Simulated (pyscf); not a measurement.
Four-centre exchange: F–Si(F)(F)–O–Si(F)(F)–F (SMILES F[Si](F)(F)O[Si](F)(F)F) + F–CH₂–F (SMILES FCF) → F–CH(F)–Si(F)(F)–O–Si(F)(F)–F (SMILES FC(F)[Si](F)(F)O[Si](F)(F)F) + HF (SMILES F)

Gas phase, singlet surface, charge 0. Bonds broken: Si2–F3, C11–H13. Bonds formed: Si2–C11, F3–H13. Optimised with ωB97X-D3(BJ)/def2-SVP in PySCF.

Transition state (Å):

```xyz
14

F     -1.4157    -2.1199     1.2209
Si    -0.7464    -0.7349     0.7690
F      0.8951    -1.4105     1.2554
F     -2.0693     0.2103     0.8593
O     -0.3061    -0.5493    -0.8002
Si    -0.8019     0.4920    -1.9513
F      0.1407     0.3561    -3.2263
F     -2.3089     0.2256    -2.3894
F     -0.6837     1.9824    -1.3771
F     -0.6021     0.9325     3.0801
C      0.0957     0.9208     1.9271
F      1.4072     1.2111     2.2099
H      0.6954    -0.3581     1.6722
H     -0.2799     1.7002     1.2450
```

One imaginary mode, 1276i cm⁻¹; descent along it reached the two sides named.

```
bond     change  reactant side (Å)  saddle  product side
-------  ------  -----------------  ------  ------------
Si2–F3   breaks              1.596   1.840         2.581
C11–H13  breaks              1.104   1.435         2.542
Si2–C11   forms                3.9   2.189         1.907
F3–H13    forms              2.554   1.149         0.931
```

Electronic energies relative to the separated reactants (kJ/mol):

```json
[
 {"level": "ωB97X-D3(BJ)/def2-TZVP", "barrier": "357.1", "reaction energy": "+183.2", "reverse barrier": "173.9"},
 {"level": "PBE/def2-TZVP", "barrier": "328.5", "reaction energy": "+180.1", "reverse barrier": "148.4"},
 {"level": "r²SCAN/def2-TZVP", "barrier": "341.7", "reaction energy": "+194.8", "reverse barrier": "147.0"},
 {"level": "B3LYP-D3(BJ)/def2-TZVP", "barrier": "365.6", "reaction energy": "+189.2", "reverse barrier": "176.4"},
 {"level": "PBE0-D3(BJ)/def2-TZVP", "barrier": "346.2", "reaction energy": "+183.3", "reverse barrier": "162.9"},
 {"level": "M06-2X/def2-TZVP", "barrier": "371.2", "reaction energy": "+199.8", "reverse barrier": "171.4"},
 {"level": "ωB97M-D3(BJ)/def2-TZVP", "barrier": "361.0", "reaction energy": "+189.4", "reverse barrier": "171.6"},
 {"level": "HF/def2-TZVP", "barrier": "493.6", "reaction energy": "+222.6", "reverse barrier": "271.0"}
]
```

With ωB97M-D3(BJ)/def2-TZVP energies and thermal terms (ideal gas, 1 atm, RRHO with modes under 100 cm⁻¹ raised to 100, one conformer, R ln 2 for chiral ones without a mode under 150 cm⁻¹), in kJ/mol:

```csv
T (K),ΔH‡,ΔG‡,ΔH,ΔG
298,349.6,401.5,+183.8,+188.7
600,354.0,452.4,+189.1,+191.5
900,358.5,500.6,+192.5,+191.9
1200,362.6,547.4,+194.9,+191.3
```

One saddle was located; it need not be the lowest between these sides.
